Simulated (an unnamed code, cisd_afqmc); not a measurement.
Species: S, charge 0, triplet.

Wanted: first ionisation energy (S+ (quartet) against S (triplet)), in eV. Open shells are spin-unrestricted; no spin-orbit coupling. Cores are frozen in correlated methods. Rows without X2C or -DK are non-relativistic. AFQMC/CISD: phaseless, guided by CISD from CCSD amplitudes; bars are statistical, one sigma. Outlying blocks are dropped, and bars are widened where a walk drifts. Over all cases where full CI ran beside it in this data, AFQMC minus full CI had a median of +0.1 mEh and passed +0.4 mEh in a tenth of the cases. CBS(X,Y): correlation extrapolated as X^-3, Hartree-Fock from the larger set. A bracket is a step between two methods taken in the basis named. The functionals are non-relativistic, so their misses hold any scalar relativity. Double hybrids freeze cores in their MP2 part. '+ core + X2C': CCSD(T) terms for core correlation (cc-pwCVTZ, 1s frozen past Ne) and scalar relativity (cc-pVTZ-DK). Full CI freezes restricted core orbitals, also for open shells; the composite that ends in it estimates full CI at the basis-set limit.

Measured: 10.36 eV (NIST values in pymatgen's periodic table), between the lowest fine-structure levels.

```tsv
level	program	first ionisation energy (eV)	error against that value
HF/aug-cc-pV(T+d)Z	unnamed code	9.24	-1.12
r2SCAN/def2-TZVPD	unnamed code	10.38	0.02
B2PLYP/def2-TZVPD	unnamed code	10.31	-0.05
MP2/aug-cc-pV(T+d)Z	unnamed code	10.01	-0.35
CCSD/aug-cc-pV(D+d)Z	unnamed code	9.81	-0.55
CCSD/aug-cc-pV(T+d)Z	unnamed code	10.11	-0.25
CCSD(T)/aug-cc-pV(D+d)Z	unnamed code	9.83	-0.53
CCSD(T)/aug-cc-pV(T+d)Z	unnamed code	10.15	-0.21
CCSD(T)/aug-cc-pV(Q+d)Z	unnamed code	10.26	-0.10
CCSD(T)/CBS(aug-cc-pV(T+d)Z,aug-cc-pV(Q+d)Z)	unnamed code	10.34	-0.02
CCSD(T)/CBS(aug-cc-pV(T+d)Z,aug-cc-pV(Q+d)Z) + core + X2C	unnamed code	10.34	-0.02
AFQMC/CISD/aug-cc-pV(Q+d)Z	cisd_afqmc	10.25 ± 0.01	-0.11
FCI/aug-cc-pV(D+d)Z	unnamed code	9.84	-0.52
FCI/aug-cc-pV(T+d)Z	unnamed code	10.16	-0.20
CCSD(T)/CBS(aug-cc-pV(T+d)Z,aug-cc-pV(Q+d)Z) + [FCI - CCSD(T)]/aug-cc-pV(D+d)Z + core + X2C	unnamed code	10.35	-0.01
CCSD(T)/CBS(aug-cc-pV(T+d)Z,aug-cc-pV(Q+d)Z) + [CCSDT(Q) - CCSD(T)]/aug-cc-pV(Q+d)Z + [FCI - CCSDT(Q)]/aug-cc-pV(T+d)Z + core + X2C	unnamed code	10.35	-0.01
```

The unnamed code is a quantum-chemistry and plane-wave program.
